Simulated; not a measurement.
## Cubic perovskite KNbO3 (cubic high-temperature phase): smallest direct gap on the k points sampled by level of theory

No measured value is used here.

| level (code) | value (eV) |
|---|---|
| LDA | 2.12 |
| PBE | 2.19 |
| PBE+SOC | 2.13 |
| PBEsol | 2.14 |
| PBEsol+SOC | ___ |
| r²SCAN | 2.59 |
| B3LYP (VWN-RPA form) | 3.83 |
| dielectric-dependent PBE hybrid | ___ |
| PBE0+SOC | 4.13 |
| r²SCAN0 | ___ |
| r²SCANh | ___ |
| Hartree–Fock | 11.71 |

Some entries are withheld; supply them.


- PBEsol+SOC, value (eV): 2.07
- dielectric-dependent PBE hybrid, value (eV): 3.41
- r²SCAN0, value (eV): 4.52
- r²SCANh, value (eV): 3.34

At these levels the smallest gap is indirect and lower: LDA 1.46, PBE 1.54, PBE+SOC 1.50, PBEsol 1.48, PBEsol+SOC 1.44, r²SCAN 1.90, B3LYP (VWN-RPA form) 3.16, dielectric-dependent PBE hybrid 2.73, PBE0+SOC 3.47, r²SCAN0 3.82, r²SCANh 2.65, Hartree–Fock 10.96 eV. Computed values are for a static lattice. Spin–orbit coupling is included only where a level's name says +SOC; with heavier elements it mostly lowers gaps and can invert bands.  Values are at the measured cell. Cutoffs and k meshes differ between the levels. The program's density-functional and Hartree–Fock values are scalar-relativistic unless marked +SOC, with PAW data made under PBE.
